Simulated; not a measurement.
# C3H8O2 (1,2-propanediol) at HF/STO-3G

What is the energy change on altering one bond length of C3H8O2 (1,2-propanediol) at HF/STO-3G? 

The calculation is run with an electronic-structure code.

49 further runs of the same task are left out: 49 set aside as unsound or not needed. Runs told in other sessions of the task aren't counted.

### 1 Starting point

C3H8O2 has 13 atoms, charge 0, and is taken as a singlet. SMILES: `CC(O)CO`. Geometry: relaxed at PBE0-D4/def2-TZVP. This is one conformer, not always the lowest.

Bond lengths: C1–C2 1.509 Å, C2–O3 1.411 Å, C2–C4 1.513 Å, C4–O5 1.418 Å, C1–H6 1.091 Å, C1–H7 1.093 Å, C1–H8 1.092 Å, C2–H9 1.102 Å, O3–H10 0.964 Å, C4–H11 1.098 Å, C4–H12 1.098 Å, O5–H13 0.959 Å. Some angles: C1–C2–O3 108.2°, C1–C2–C4 112.0°, O3–C2–C4 109.9°, C2–C4–O5 107.0°, C1–C2–H9 109.5°, O3–C2–H9 109.7°, C4–C2–H9 107.6°, C2–C1–H6 110.0°, C2–C1–H7 110.4°, C2–C1–H8 111.0°.

### 2 The energy at HF/STO-3G

Input file in.yaml:

```yaml
crystal:
  periodic: [false, false, false]
  atoms:
    - {symbol: C, position_ang: [-1.436080, 0.479960, 0.609470]}
    - {symbol: C, position_ang: [-0.120920, 0.522270, -0.129310]}
    - {symbol: O, position_ang: [0.781700, 1.306260, 0.620850]}
    - {symbol: C, position_ang: [0.453850, -0.861130, -0.342780]}
    - {symbol: O, position_ang: [1.701200, -0.694950, -0.995320]}
    - {symbol: H, position_ang: [-1.813330, 1.492590, 0.757890]}
    - {symbol: H, position_ang: [-1.307260, 0.018410, 1.591510]}
    - {symbol: H, position_ang: [-2.181870, -0.086910, 0.047700]}
    - {symbol: H, position_ang: [-0.271620, 0.976190, -1.121730]}
    - {symbol: H, position_ang: [1.649140, 1.172880, 0.222610]}
    - {symbol: H, position_ang: [0.582560, -1.347000, 0.633390]}
    - {symbol: H, position_ang: [-0.233470, -1.464090, -0.950720]}
    - {symbol: H, position_ang: [2.196100, -1.514510, -0.943540]}
basis:
  gaussian: {orbitals: STO-3G}
hamiltonian: {xc: hf}
accuracy: high
output: {orbitals: {seedname: orbitals}}
```

The run is started by

```
$ dft run in.yaml --threads 1 --pin off --max-ram 3480MiB --events-out events.jsonl --progress --plain --runs-dir runs
```

Output:

```text
Warning: RAYON_NUM_THREADS=1 ignored (pool sized by the plan → 1); use --threads N
Functional definition: HF
  name "HF"
  exchange = exact_x
  correlation = 0
721 factors; integrals over basis functions are off by at most 6.9e-9 eV
mean field evaluation 1: about -7195.2973 eV, gradient 2.9e1 eV
mean field evaluation 2: about -7195.6369 eV, gradient 2.9e1 eV
mean field evaluation 4: about -7198.4501 eV, gradient 1.5e0 eV
mean field evaluation 8: about -7198.4578 eV, gradient 9.2e-6 eV
mean field -7198.45778423 eV, -264.5384442805 hartree, gradient 2.5e-8 eV, S^2 0.000000; 0 other end points of the search recorded, 0 dependent functions left out
reference -7198.45778423 eV, -264.5384442805 hartree; 21, 21 occupied and 12, 12 virtual orbitals, 721 factors
Total energy: -7198.45778423 eV, -264.5384442805 hartree
```

Wall time 0.32 s (1 thread of Arm Neoverse V2, shared host).

### 3 The distorted shape

Input file job.yaml:

```yaml
crystal:
  periodic: [false, false, false]
  atoms:
    - {symbol: C, position_ang: [-1.539054, 0.868678, -0.171510]}
    - {symbol: C, position_ang: [-0.223894, 0.910988, -0.910290]}
    - {symbol: O, position_ang: [0.678726, 1.694978, -0.160130]}
    - {symbol: C, position_ang: [0.350876, -0.472412, -1.123760]}
    - {symbol: O, position_ang: [1.598226, -0.306232, -1.776300]}
    - {symbol: H, position_ang: [-1.916304, 1.881308, -0.023090]}
    - {symbol: H, position_ang: [-1.410234, 0.407128, 0.810530]}
    - {symbol: H, position_ang: [-2.284844, 0.301808, -0.733280]}
    - {symbol: H, position_ang: [-0.374594, 1.364908, -1.902710]}
    - {symbol: H, position_ang: [1.546166, 1.561598, -0.558370]}
    - {symbol: H, position_ang: [0.582560, -1.347000, 0.633390]}
    - {symbol: H, position_ang: [-0.336444, -1.075372, -1.731700]}
    - {symbol: H, position_ang: [2.093126, -1.125792, -1.724520]}
basis:
  gaussian: {orbitals: STO-3G}
hamiltonian: {xc: hf}
accuracy: high
output: {orbitals: {seedname: orbitals}}
```

The run is started by

```
$ dft run job.yaml --threads 1 --pin off --max-ram 3480MiB --events-out events.jsonl --progress --plain --runs-dir runs
```

Output:

```text
Warning: RAYON_NUM_THREADS=1 ignored (pool sized by the plan → 1); use --threads N
[... 4 set-up lines as earlier in the session ...]
721 factors; integrals over basis functions are off by at most 4.3e-9 eV
mean field evaluation 1: about -7188.4148 eV, gradient 3.2e1 eV
mean field evaluation 2: about -7188.7290 eV, gradient 3.2e1 eV
mean field evaluation 4: about -7192.7485 eV, gradient 2.5e0 eV
mean field evaluation 8: about -7192.7784 eV, gradient 2.2e-4 eV
mean field -7192.77840392 eV, -264.3297309039 hartree, gradient 1.3e-8 eV, S^2 0.000000; 0 other end points of the search recorded, 0 dependent functions left out
reference -7192.77840392 eV, -264.3297309039 hartree; 21, 21 occupied and 12, 12 virtual orbitals, 721 factors
Total energy: -7192.77840392 eV, -264.3297309039 hartree
```

It took 0.32 s on 1 thread of Arm Neoverse V2, shared host.

### 4 Summary of results

Level: HF/STO-3G.

```
                                                          quantity          value
                                         first shape: total energy  -264.53844 Eh
                                          first shape: HOMO energy       -9.15 eV
                                          first shape: LUMO energy       14.57 eV
                                        first shape: HOMO–LUMO gap       23.72 eV
                                     distorted shape: total energy  -264.32973 Eh
                                      distorted shape: HOMO energy       -7.35 eV
                                      distorted shape: LUMO energy        5.63 eV
                                    distorted shape: HOMO–LUMO gap       12.98 eV
energy change with the C4–H11 bond stretched from 1.098 to 1.976 Å       5.679 eV
```

**Reading.** With the C4–H11 bond stretched from 1.098 to 1.976 Å the energy rises by 5.68 eV (131 kcal/mol). The first shape isn't relaxed at this level, so the change isn't measured from a minimum. A restricted reference can't describe the breaking bond well at this length. The minimal basis adds a large error of its own.
